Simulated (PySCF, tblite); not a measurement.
# C₄H₈O: deprotonation

Aim: compute the deprotonation of C₄H₈O (`OCC1CC1`).

Computed with tblite 0.8.0 and PySCF 2.14.0 and routines of our own; the level stands in each step. Atoms count from 0.

### 1 The system as given

13 atoms, charge 0, multiplicity 1; geometry from: start built from the parent or by distance geometry.

### 2 Optimising the geometry with GFN2-xTB

What the job is given:

```
{"job": {"kind": "relax", "xc": "GFN2-xTB", "basis": "xTB"}, "charge": 0, "multiplicity": 1}
O      2.034100    -0.841500    -0.638100
C      1.303700     0.290200    -0.134500
C     -0.103800     0.163400    -0.496000
C     -1.074100    -0.666100     0.283000
C     -1.196300     0.814700     0.349800
H      1.557100    -1.631100    -0.306500
H      1.454100     0.310600     0.963400
H      1.764300     1.200000    -0.527800
H     -0.236700     0.185500    -1.577800
H     -0.715800    -1.180000     1.200600
H     -1.836500    -1.242300    -0.242200
H     -0.914800     1.323200     1.250300
H     -2.044100     1.274400    -0.159700
```

Run with:

```
$ OMP_NUM_THREADS=1 python redox_run.py task.json out
```

One launch serves the whole session: the jobs run in the order shown.

What it wrote:

```text
step      E/eV     max force
  0    -453.58520    2.074
  1    -453.67732    0.379
  2    -453.68557    0.322
  3    -453.69512    0.238
  4    -453.70047    0.205
  5    -453.70393    0.152
  6    -453.70607    0.120
  7    -453.70765    0.105
  8    -453.70896    0.094
  9    -453.71014    0.091
 10    -453.71096    0.073
 11    -453.71140    0.058
 12    -453.71167    0.043
 13    -453.71189    0.039
 14    -453.71208    0.035
 15    -453.71223    0.036
 16    -453.71237    0.040
 17    -453.71253    0.043
 18    -453.71269    0.043
 19    -453.71281    0.034
 20    -453.71291    0.026
 21    -453.71298    0.020
 22    -453.71304    0.024
 23    -453.71309    0.025
 24    -453.71313    0.019
 25    -453.71317    0.022
 26    -453.71320    0.014
 27    -453.71322    0.012
 28    -453.71324    0.011
 29    -453.71325    0.012
 30    -453.71328    0.016
 31    -453.71331    0.013
 32    -453.71333    0.010
 33    -453.71334    0.011
 34    -453.71337    0.015
 35    -453.71340    0.017
 36    -453.71344    0.022
 37    -453.71349    0.019
 38    -453.71353    0.016
 39    -453.71357    0.016
 40    -453.71360    0.013
 41    -453.71362    0.012
 42    -453.71364    0.009
```

Relaxation path: (not every step is listed)

```tsv
step	energy from step 0 (eV)	largest force (eV/Å)
0	0.0000	2.0743
1	-0.0921	0.3786
2	-0.1004	0.3218
3	-0.1099	0.2379
4	-0.1153	0.2053
5	-0.1187	0.1519
6	-0.1209	0.1204
7	-0.1225	0.1050
8	-0.1238	0.0937
10	-0.1258	0.0734
12	-0.1265	0.0431
14	-0.1269	0.0351
16	-0.1272	0.0397
18	-0.1275	0.0428
20	-0.1277	0.0258
22	-0.1278	0.0239
24	-0.1279	0.0186
26	-0.1280	0.0145
28	-0.1280	0.0107
30	-0.1281	0.0155
32	-0.1281	0.0105
34	-0.1282	0.0154
36	-0.1282	0.0217
37	-0.1283	0.0187
38	-0.1283	0.0162
39	-0.1284	0.0160
40	-0.1284	0.0131
41	-0.1284	0.0124
42	-0.1284	0.0090
```

Distances of close pairs at the start and the end, largest changes first:

```tsv
bond	before (Å)	after (Å)	change (Å)
C1–C2	1.459	1.512	+0.053
C3–H9	1.111	1.080	-0.031
C2–C4	1.527	1.498	-0.030
O0–C1	1.438	1.410	-0.028
O0–H5	0.980	0.964	-0.016
C4–H12	1.091	1.079	-0.012
C3–H10	1.090	1.079	-0.011
C3–C4	1.487	1.498	+0.011
```

The final coordinates are the input of the step that follows.

### 3 Vibrational analysis with GFN2-xTB

What the job is given:

```
{"job": {"kind": "ir", "xc": "GFN2-xTB", "basis": "xTB"}, "charge": 0, "multiplicity": 1}
O      2.073437    -0.808536    -0.621239
C      1.307200     0.258002    -0.106995
C     -0.146931     0.170754    -0.511551
C     -1.088515    -0.669805     0.300408
C     -1.197400     0.823900     0.332834
H      1.657590    -1.637192    -0.356379
H      1.386042     0.291686     0.990307
H      1.764418     1.164400    -0.513908
H     -0.291585     0.176797    -1.585187
H     -0.704436    -1.165857     1.180000
H     -1.854926    -1.230741    -0.212286
H     -0.877750     1.336108     1.227729
H     -2.035922     1.291458    -0.159189
```

What it wrote:

```text
mode    cm-1     km/mol
  1      87.5      3.38
  2     229.4      3.31
  3     328.2     85.51
  4     389.8     78.65
  5     467.9      5.31
  6     797.5      0.57
  7     833.9      5.76
  8     876.3      6.99
  9     913.0      8.06
 10     998.3      5.38
 11    1023.8     23.79
 12    1073.0      6.14
 13    1074.4     32.36
 14    1080.0     47.61
 15    1104.5      0.27
 16    1133.5     15.40
 17    1156.3      0.01
 18    1192.1     10.15
 19    1244.3      1.38
 20    1302.0     17.08
 21    1340.8     67.31
 22    1394.1      8.36
 23    1440.2      0.06
 24    1476.7      0.66
 25    1493.8      0.35
 26    2864.6     68.99
 27    2967.0     31.75
 28    3051.3     23.58
 29    3081.2     24.91
 30    3090.9     11.04
 31    3094.7     27.25
 32    3110.9     68.19
 33    3537.9      7.43
ZPE 294.580  H(298)-E 311.804  G(298)-E 219.795 kJ/mol  S 308.60 J/(mol K)
```

Which atoms move in the most intense modes:

```tsv
cm⁻¹	km/mol	atoms
328	85.5	H5 42 %, C2 13 %
390	78.7	H5 39 %, C1 11 %
1074	32.4	H9 30 %, H10 26 %, C3 18 %
1080	47.6	C1 34 %, O0 21 %
1341	67.3	H7 45 %, H5 23 %, C1 11 %
2865	69.0	H6 93 %
2967	31.8	H7 93 %
3111	68.2	H12 40 %, H10 21 %, H11 20 %
```

### 4 Relaxing the molecule at PBE0-D3(BJ)/ma-def2-SVP

Settings changed since step 3:

```diff
@@ -1,2 +1,2 @@
-{"job": {"kind": "ir", "xc": "GFN2-xTB", "basis": "xTB"}, "charge": 0, "multiplicity": 1}
+{"job": {"xc": "PBE0", "basis": "ma-def2-SVP", "d3": "d3bj", "grid": 1, "kind": "geom"}, "charge": 0, "multiplicity": 1}
 O      2.073437    -0.808536    -0.621239
```

What it wrote:

```text
step   0  E = -232.00352712  max force = 0.009408
step   1  E = -232.00441971  max force = 0.002560
step   2  E = -232.00442870  max force = 0.000189
optimisation converged
```

Wall time 14 s (1 thread of Arm Neoverse V1, shared host).

Relaxation path:

```tsv
step	energy from step 0 (eV)	largest force component (eV/Å)
0	0.0000	0.4838
1	-0.0243	0.1316
2	-0.0245	0.0097
```

Distances of close pairs at the start and the end, largest changes first:

```tsv
bond	before (Å)	after (Å)	change (Å)
C3–H9	1.080	1.095	+0.015
C4–H11	1.080	1.094	+0.015
C4–H12	1.079	1.093	+0.014
C3–H10	1.079	1.093	+0.014
C2–H8	1.083	1.096	+0.013
C1–H6	1.101	1.110	+0.009
C1–C2	1.512	1.503	-0.009
C1–H7	1.094	1.102	+0.008
```

The final coordinates are the input of the step that follows.

```tsv
at the end point	value
point group (found at 0.08 Å tolerance)	C1
rotational constants (GHz, main isotopes)	12.621, 3.230, 2.893
dipole moment (D)	1.92
```

### 5 Harmonic vibrations (C₄H₈O): PBE0-D3(BJ)/ma-def2-SVP

What the job is given:

```
{"job": {"xc": "PBE0", "basis": "ma-def2-SVP", "d3": "d3bj", "grid": 2, "kind": "hessian"}, "charge": 0, "multiplicity": 1}
O      2.047820    -0.844436    -0.656918
C      1.309963     0.236922    -0.141611
C     -0.147416     0.175915    -0.505192
C     -1.085259    -0.660786     0.323037
C     -1.173365     0.836306     0.363842
H      1.603409    -1.660217    -0.402937
H      1.406797     0.300727     0.961847
H      1.771714     1.146748    -0.556908
H     -0.337375     0.189425    -1.584531
H     -0.680003    -1.166621     1.206123
H     -1.875017    -1.218333    -0.187568
H     -0.829043     1.343210     1.270682
H     -2.023662     1.322573    -0.121473
```

What it wrote:

```text
coarse grid: 10392 points
cycle   1  E = -231.8969041826  dE =  5.783e-01  |g| = 5.691e-01  |ddm| = 3.857e+00
cycle   2  E = -231.8349851660  dE =  6.192e-02  |g| = 8.162e-01  |ddm| = 1.959e+00
cycle   3  E = -231.9641327162  dE = -1.291e-01  |g| = 6.730e-02  |ddm| = 1.225e+00
cycle   4  E = -231.9648943468  dE = -7.616e-04  |g| = 3.147e-02  |ddm| = 1.054e-01
cycle   5  E = -231.9651400162  dE = -2.457e-04  |g| = 4.656e-03  |ddm| = 4.601e-02
cycle   6  E = -231.9651448349  dE = -4.819e-06  |g| = 9.047e-04  |ddm| = 8.816e-03
final grid: 99016 points
cycle   7  E = -232.0044595861  dE = -2.581e-05  |g| = 8.718e-03  |ddm| = 5.498e-02
cycle   8  E = -232.0044443834  dE =  1.520e-05  |g| = 1.229e-02  |ddm| = 2.363e-02
cycle   9  E = -232.0044769381  dE = -3.255e-05  |g| = 9.420e-04  |ddm| = 1.469e-02
cycle  10  E = -232.0044771303  dE = -1.923e-07  |g| = 1.559e-04  |ddm| = 1.193e-03
cycle  11  E = -232.0044771353  dE = -4.974e-09  |g| = 3.997e-05  |ddm| = 2.741e-04
cycle  12  E = -232.0044771357  dE = -3.328e-10  |g| = 1.350e-05  |ddm| = 6.532e-05
cycle  13  E = -232.0044771357  dE = -4.150e-11  |g| = 2.122e-06  |ddm| = 1.690e-05
converged SCF energy = -232.0044771357

mode    cm-1
  1     128.0
  2     232.6
  3     320.4
  4     377.6
  5     485.5
  6     781.8
  7     812.7
  8     852.3
  9     918.6
 10     975.3
 11    1013.0
 12    1056.3
 13    1074.5
 14    1113.3
 15    1130.3
 16    1171.1
 17    1181.2
 18    1229.1
 19    1239.8
 20    1335.6
 21    1381.7
 22    1434.2
 23    1438.8
 24    1481.4
 25    1512.8
 26    2999.6
 27    3112.7
 28    3138.8
 29    3148.2
 30    3170.3
 31    3235.7
 32    3246.5
 33    3879.0
ZPE 302.708  H(298)-E 319.751  G(298)-E 228.174 kJ/mol  S 307.15 J/(mol K)
```

It took 4 min on 1 thread of Arm Neoverse V1, shared host; peak memory 1.8 GiB.

Zero-point energy 302.71 kJ/mol (xTB gave 294.58).

### 6 Single point (C₄H₈O): wB97X-D3(BJ)/ma-def2-TZVP

Geometry: PBE0-D3(BJ)/ma-def2-SVP.

Settings changed since step 5:

```diff
@@ -1,2 +1,2 @@
-{"job": {"xc": "PBE0", "basis": "ma-def2-SVP", "d3": "d3bj", "grid": 2, "kind": "hessian"}, "charge": 0, "multiplicity": 1}
+{"job": {"kind": "sp", "xc": "wB97X", "basis": "ma-def2-TZVP", "d3": "d3bj", "grid": 2}, "charge": 0, "multiplicity": 1}
 O      2.047820    -0.844436    -0.656918
```

What it wrote:

```text
coarse grid: 10392 points
cycle   1  E = -232.5620572084  dE =  8.592e-01  |g| = 5.899e-01  |ddm| = 2.500e+00
cycle   2  E = -232.5679307876  dE = -5.874e-03  |g| = 6.200e-01  |ddm| = 1.576e+00
cycle   3  E = -232.6298235861  dE = -6.189e-02  |g| = 4.192e-02  |ddm| = 7.462e-01
cycle   4  E = -232.6302189445  dE = -3.954e-04  |g| = 1.471e-02  |ddm| = 7.442e-02
cycle   5  E = -232.6302698861  dE = -5.094e-05  |g| = 5.008e-03  |ddm| = 2.589e-02
cycle   6  E = -232.6302761765  dE = -6.290e-06  |g| = 6.775e-04  |ddm| = 7.408e-03
final grid: 99016 points
cycle   7  E = -232.6194878850  dE = -5.146e-05  |g| = 4.516e-03  |ddm| = 5.389e-02
cycle   8  E = -232.6194885489  dE = -6.639e-07  |g| = 4.363e-03  |ddm| = 8.361e-03
cycle   9  E = -232.6194918008  dE = -3.252e-06  |g| = 4.196e-04  |ddm| = 4.089e-03
cycle  10  E = -232.6194918318  dE = -3.102e-08  |g| = 2.034e-04  |ddm| = 8.599e-04
cycle  11  E = -232.6194918415  dE = -9.648e-09  |g| = 2.588e-05  |ddm| = 2.930e-04
converged SCF energy = -232.6194918415
```

Wall time 13 s (1 thread of Arm Neoverse V1, shared host); peak memory 0.72 GiB.

Orbitals, density, ELF and potential are computed afterwards from the orbital file.

Frontier orbitals at wB97X/ma-def2-TZVP, with the share of their density that lies nearest to each atom:

```tsv
orbital	energy (eV)	lies on
HOMO	-10.34	O0 51 %; C2 12 %; H6 10 %
LUMO	1.09	H9, H10 about 18 % each; H6, H11, H12 about 13 % each; H5 10 %
```

ELF in a plane through or near 5 of the atoms.

Ten even steps from '0' (0.00) to '9' (1.00):
```
0000000000000000000000000000
0000000000000000000000000000
0000000000000000000000000000
0000000034210000000000000000
0000002799960000000000000000
0000006999981001111233100000
0000004899981024445788620000
0000000399973367758999850000
0000111145248778715999840000
0002567776269415635777410000
0013788257457657666421000000
0002677366104798345410000000
0000236798202577589841000000
0000003799300245899984000000
0000001476200013899996000000
0000000122000001689972000000
0000000000000000135410000000
0000000000000000000000000000
0000000000000000000000000000
0000000000000000000000000000
```
The map spans 9.7 Å across and 8.4 Å up, centred on the molecule. Atoms in the plane (x, y in Å): O0 (-2.3, -0.4), C1 (-1.2, 0.5), H5 (-2.0, -1.3), H7 (-1.6, 1.5), H10 (1.5, -1.6).

log10 of the density (e/Å³) in the same plane.

Ten even steps from '0' (-4.0) to '9' (0.9):
```
0000000000000000000000000000
0000000000000000000000000000
0000000112111000111000000000
0000012233332222222211000000
0000123445543333333332210000
0000124566665444555544321000
0001234678876556666665432100
0012345678877677788876542100
0123456678888888888876542100
0134567888888888888776432100
0234679998778888887765431100
0134679998767788887654321000
0133567888656678888754321000
0023456777555567788754320000
0011334555444456677654210000
0000123343333344555543210000
0000001222112223344332100000
0000000000000112222211000000
0000000000000000010000000000
0000000000000000000000000000
```
The map spans 9.7 Å across and 8.4 Å up, centred on the molecule. Atoms in the plane (x, y in Å): O0 (-2.3, -0.4), C1 (-1.2, 0.5), H5 (-2.0, -1.3), H7 (-1.6, 1.5), H10 (1.5, -1.6).

On the surface of density 0.002 e/bohr³ the electrostatic potential runs from -1.63 V near O0 to 1.91 V near H5.

### 7 Geometry optimisation with GFN2-xTB

This step treats C₄H₇O−, `[O-]CC1CC1`.

What the job is given:

```
{"job": {"kind": "relax", "xc": "GFN2-xTB", "basis": "xTB"}, "charge": -1, "multiplicity": 1}
O      2.064100    -0.850600    -0.662200
C      1.299200     0.245600    -0.164600
C     -0.130000     0.168300    -0.502000
C     -1.087800    -0.646200     0.302400
C     -1.176600     0.832500     0.375200
H      1.395800     0.299000     0.953100
H      1.772100     1.152600    -0.567900
H     -0.325900     0.198400    -1.579500
H     -0.671000    -1.173500     1.204900
H     -1.884400    -1.221000    -0.182300
H     -0.836000     1.339200     1.263800
H     -2.032100     1.315900    -0.121600
```

What it wrote:

```text
step      E/eV     max force
  0    -443.77403    4.162
  1    -444.07391    1.661
  2    -444.11434    1.036
  3    -444.12771    0.366
  4    -444.13560    0.164
  5    -444.13759    0.128
  6    -444.13880    0.110
  7    -444.13982    0.072
  8    -444.14036    0.065
  9    -444.14068    0.057
 10    -444.14096    0.044
 11    -444.14125    0.046
 12    -444.14153    0.050
 13    -444.14185    0.057
 14    -444.14224    0.067
 15    -444.14272    0.062
 16    -444.14326    0.064
 17    -444.14379    0.061
 18    -444.14428    0.073
 19    -444.14473    0.068
 20    -444.14509    0.047
 21    -444.14533    0.039
 22    -444.14550    0.037
 23    -444.14566    0.044
 24    -444.14585    0.044
 25    -444.14608    0.047
 26    -444.14629    0.041
 27    -444.14644    0.033
 28    -444.14657    0.038
 29    -444.14671    0.045
 30    -444.14696    0.054
 31    -444.14733    0.058
 32    -444.14775    0.063
 33    -444.14808    0.053
 34    -444.14831    0.056
 35    -444.14855    0.056
 36    -444.14890    0.067
 37    -444.14934    0.082
 38    -444.14971    0.062
 39    -444.14995    0.038
 40    -444.15010    0.034
 41    -444.15021    0.029
 42    -444.15027    0.029
 43    -444.15033    0.027
 44    -444.15038    0.021
 45    -444.15043    0.010
 46    -444.15044    0.008
```

Step by step: (not every step is listed)

```tsv
step	energy from step 0 (eV)	largest force (eV/Å)
0	0.0000	4.1619
1	-0.2999	1.6608
2	-0.3403	1.0357
3	-0.3537	0.3656
4	-0.3616	0.1643
5	-0.3636	0.1275
6	-0.3648	0.1104
7	-0.3658	0.0717
8	-0.3663	0.0648
11	-0.3672	0.0462
14	-0.3682	0.0666
17	-0.3698	0.0605
20	-0.3711	0.0469
23	-0.3716	0.0443
26	-0.3723	0.0406
29	-0.3727	0.0448
32	-0.3737	0.0626
35	-0.3745	0.0563
38	-0.3757	0.0622
41	-0.3762	0.0288
42	-0.3762	0.0294
43	-0.3763	0.0273
44	-0.3764	0.0205
45	-0.3764	0.0105
46	-0.3764	0.0081
```

Distances of close pairs at the start and the end, largest changes first:

```tsv
bond	before (Å)	after (Å)	change (Å)
O0–C1	1.426	1.296	-0.130
C1–C2	1.471	1.562	+0.091
C1–H6	1.100	1.163	+0.064
C3–H8	1.125	1.082	-0.044
C1–H5	1.123	1.155	+0.032
C2–C4	1.519	1.498	-0.021
C3–C4	1.483	1.501	+0.018
C4–H11	1.101	1.085	-0.016
```

The final coordinates are the input of the step that follows.

### 8 Vibrational analysis with GFN2-xTB

What the job is given:

```
{"job": {"kind": "ir", "xc": "GFN2-xTB", "basis": "xTB"}, "charge": -1, "multiplicity": 1}
O      2.109661    -0.699600    -0.801701
C      1.377208     0.169358    -0.178287
C     -0.148228     0.118916    -0.509259
C     -1.106502    -0.648011     0.344111
C     -1.159516     0.851973     0.317818
H      1.425943     0.111940     0.974129
H      1.659867     1.277494    -0.391649
H     -0.323210     0.084659    -1.580236
H     -0.718516    -1.121398     1.235910
H     -1.917389    -1.200717    -0.118955
H     -0.805728     1.384952     1.191220
H     -2.006040     1.330713    -0.163823
```

What it wrote:

```text
mode    cm-1     km/mol
  1      84.7      6.62
  2     229.1      6.49
  3     328.8      1.80
  4     461.1      2.77
  5     764.4     38.89
  6     806.9      1.45
  7     844.3     15.69
  8     915.8     24.25
  9     986.5      1.16
 10    1009.2     16.47
 11    1042.2      1.74
 12    1061.3     12.98
 13    1111.1     36.26
 14    1117.1      0.35
 15    1163.3      0.49
 16    1211.7    299.33
 17    1242.8    173.77
 18    1274.1      9.97
 19    1355.8     13.42
 20    1380.4    168.78
 21    1446.3     10.33
 22    1484.2     25.46
 23    1504.9     93.95
 24    2009.3    683.83
 25    2260.0    462.24
 26    2993.9     66.09
 27    2999.0     82.52
 28    3018.2    142.84
 29    3044.3     81.15
 30    3059.7    103.55
ZPE 252.474  H(298)-E 268.905  G(298)-E 178.205 kJ/mol  S 304.21 J/(mol K)
```

The strongest bands and the atoms that carry them (share of the mass-weighted mode):

```tsv
cm⁻¹	km/mol	atoms
1212	299.3	C1 34 %, O0 28 %, H7 16 %
1243	173.8	H7 35 %, C1 20 %, O0 14 %
1380	168.8	H5 48 %, H6 31 %, C1 13 %
1505	94.0	H6 37 %, H5 36 %
2009	683.8	H6 61 %, H5 33 %
2260	462.2	H5 63 %, H6 34 %
3018	142.8	H7 45 %, H9 26 %, H11 19 %
3060	103.5	H8 81 %
```

### 9 Geometry optimisation at PBE0-D3(BJ)/ma-def2-SVP

This step treats C₄H₇O−, `[O-]CC1CC1`.

Settings changed since step 8:

```diff
@@ -1,2 +1,2 @@
-{"job": {"kind": "ir", "xc": "GFN2-xTB", "basis": "xTB"}, "charge": -1, "multiplicity": 1}
+{"job": {"xc": "PBE0", "basis": "ma-def2-SVP", "d3": "d3bj", "grid": 1, "kind": "geom"}, "charge": -1, "multiplicity": 1}
 O      2.109661    -0.699600    -0.801701
```

What it wrote:

```text
step   0  E = -231.38984912  max force = 0.014460
step   1  E = -231.39142455  max force = 0.006766
step   2  E = -231.39154477  max force = 0.002215
step   3  E = -231.39156454  max force = 0.001097
step   4  E = -231.39157091  max force = 0.000616
step   5  E = -231.39157079  max force = 0.000067
optimisation converged
```

It took 24 s on 1 thread of Arm Neoverse V1, shared host.

Step by step:

```tsv
step	energy from step 0 (eV)	largest force component (eV/Å)
0	0.0000	0.7436
1	-0.0429	0.3479
2	-0.0461	0.1139
3	-0.0467	0.0564
4	-0.0469	0.0317
5	-0.0468	0.0034
```

Distances of close pairs at the start and the end, largest changes first:

```tsv
bond	before (Å)	after (Å)	change (Å)
O0–C1	1.296	1.316	+0.020
C1–C2	1.562	1.545	-0.016
C1–H6	1.163	1.148	-0.015
C3–H8	1.082	1.097	+0.015
C4–H10	1.083	1.098	+0.015
C2–H7	1.086	1.098	+0.013
C4–H11	1.085	1.097	+0.012
C3–H9	1.085	1.097	+0.011
```

The final coordinates are the input of the step that follows.

```tsv
at the end point	value
point group (found at 0.08 Å tolerance)	C1
rotational constants (GHz, main isotopes)	13.368, 3.261, 2.954
```

### 10 Harmonic vibrations (C₄H₇O−, [O-]CC1CC1, multiplicity 1): PBE0-D3(BJ)/ma-def2-SVP

What the job is given:

```
{"job": {"xc": "PBE0", "basis": "ma-def2-SVP", "d3": "d3bj", "grid": 2, "kind": "hessian"}, "charge": -1, "multiplicity": 1}
O      2.098477    -0.705314    -0.723659
C      1.347957     0.241069    -0.200502
C     -0.161112     0.152226    -0.521748
C     -1.051349    -0.702155     0.320110
C     -1.177516     0.800034     0.372538
H      1.360243     0.309797     0.948923
H      1.623732     1.312207    -0.507391
H     -0.373780     0.155866    -1.599315
H     -0.575633    -1.205448     1.170460
H     -1.859343    -1.276856    -0.148201
H     -0.793366     1.311484     1.264417
H     -2.069787     1.267824    -0.060957
```

What it wrote:

```text
coarse grid: 9776 points
cycle   1  E = -231.1460930052  dE =  6.162e-01  |g| = 9.135e-01  |ddm| = 3.798e+00
cycle   2  E = -226.0134776343  dE =  5.133e+00  |g| = 3.019e+00  |ddm| = 1.533e+03
cycle   3  E = -231.2800124238  dE = -5.267e+00  |g| = 4.846e-01  |ddm| = 1.533e+03
cycle   4  E = -231.3284005895  dE = -4.839e-02  |g| = 2.986e-01  |ddm| = 1.637e+00
cycle   5  E = -231.3513717218  dE = -2.297e-02  |g| = 3.859e-02  |ddm| = 2.097e+00
cycle   6  E = -231.3517066828  dE = -3.350e-04  |g| = 1.135e-02  |ddm| = 5.765e-01
cycle   7  E = -231.3517306294  dE = -2.395e-05  |g| = 7.063e-03  |ddm| = 3.455e-02
cycle   8  E = -231.3517412402  dE = -1.061e-05  |g| = 1.033e-03  |ddm| = 1.894e-02
cycle   9  E = -231.3517415047  dE = -2.644e-07  |g| = 4.090e-04  |ddm| = 6.423e-03
final grid: 93648 points
cycle  10  E = -231.3915875345  dE = -2.003e-05  |g| = 9.577e-03  |ddm| = 1.715e-01
cycle  11  E = -231.3915490678  dE =  3.847e-05  |g| = 1.675e-02  |ddm| = 9.906e-02
cycle  12  E = -231.3916064892  dE = -5.742e-05  |g| = 1.856e-03  |ddm| = 1.044e-01
cycle  13  E = -231.3916073266  dE = -8.374e-07  |g| = 1.607e-04  |ddm| = 1.551e-02
cycle  14  E = -231.3916073324  dE = -5.873e-09  |g| = 7.315e-05  |ddm| = 2.078e-03
cycle  15  E = -231.3916073336  dE = -1.211e-09  |g| = 2.143e-05  |ddm| = 2.662e-04
cycle  16  E = -231.3916073338  dE = -1.153e-10  |g| = 4.414e-06  |ddm| = 2.842e-04
cycle  17  E = -231.3916073338  dE = -7.503e-12  |g| = 1.197e-06  |ddm| = 3.861e-05
converged SCF energy = -231.3916073338

mode    cm-1
  1     127.7
  2     246.1
  3     344.5
  4     483.7
  5     761.2
  6     779.8
  7     846.2
  8     906.8
  9     938.2
 10    1003.1
 11    1029.6
 12    1039.1
 13    1110.6
 14    1151.8
 15    1170.6
 16    1213.9
 17    1248.0
 18    1268.6
 19    1329.6
 20    1377.1
 21    1419.5
 22    1439.3
 23    1486.2
 24    2492.1
 25    2565.5
 26    3099.4
 27    3106.0
 28    3136.2
 29    3185.2
 30    3199.9
ZPE 260.223  H(298)-E 276.339  G(298)-E 186.410 kJ/mol  S 301.62 J/(mol K)
```

Wall time 3.4 min (1 thread of Arm Neoverse V1, shared host); peak memory 1.8 GiB.

Zero-point energy 260.22 kJ/mol (xTB gave 252.47).

[end of part 1 of 3]
